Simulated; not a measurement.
Species: C2H4, charge 0, singlet. C2H4 (SMILES C=C).
B3LYP-D3(BJ)/def2-TZVP minimum from the program:
```
C
C 1 1.3246
H 1 1.0833 2 121.73
H 2 1.0833 1 121.73 3 180.00
H 1 1.0833 3 116.54 2 -180.00
H 2 1.0833 4 116.54 1 180.00
```

Total energies in hartree. Radicals and triplets start from unrestricted determinants; spin-orbit coupling is neglected. Correlated methods leave the cores frozen. No relativity. For partners of very few electrons the exact lower level stands in for a higher one.

```tsv
species	HF/cc-pVTZ	CCSD(T)/cc-pVTZ	HF/cc-pVQZ	CCSD(T)/cc-pVQZ	CCSDT(Q)/cc-pVTZ
1: C2H4 (ethene, SMILES C=C)	-78.06404	-78.43863	-78.06933	-78.46163	-78.43977
2: C (triplet)	-37.69157	-37.78076	-37.69331	-37.78654	-37.78126
3: H (doublet)	-0.49981	-0.49981	-0.49995	-0.49995	-0.49981
```

Task: Work out the enthalpy of formation at 298 K (by atomisation, with harmonic B3LYP-D3(BJ) thermal terms and the atoms' measured values of the G2/97 table; no spin-orbit terms) in kcal/mol: take Hartree-Fock from cc-pVQZ, extrapolate the CCSD(T) correlation energy as X^-3 (X = 3, 4), and add CCSDT(Q) - CCSD(T) in cc-pVTZ. The further terms named in the bracket sum to +0.91857 hartree. 1 hartree = 627.51 kcal/mol.

Result: 
Species 1: correlation (64·(-0.39230) - 27·(-0.37459))/37 = -0.40522; step -0.00114; E1 = -78.06933 + (-0.40522) + (-0.00114) = -78.47569
Species 2: correlation (64·(-0.09323) - 27·(-0.08919))/37 = -0.09618; step -0.00050; E2 = -37.69331 + (-0.09618) + (-0.00050) = -37.78999
Species 3: correlation (64·(0.00000) - 27·(0.00000))/37 = 0.00000; step +0.00000; E3 = -0.49995 + (0.00000) + (+0.00000) = -0.49995
+1·E1 -2·E2 -4·E3 +0.91857 = 0.02266 hartree = 14.2 kcal/mol. Measured: 12.6 kcal/mol, 52.6 kJ/mol (Active Thermochemical Tables 1.112 (ions: stationary electron), as tabulated in the package chemicals); atomic spin-orbit terms, which the calculations lack, would raise the computed values. The composite differs from it by +1.7 kcal/mol; core, relativistic and spin-orbit terms are not in it.
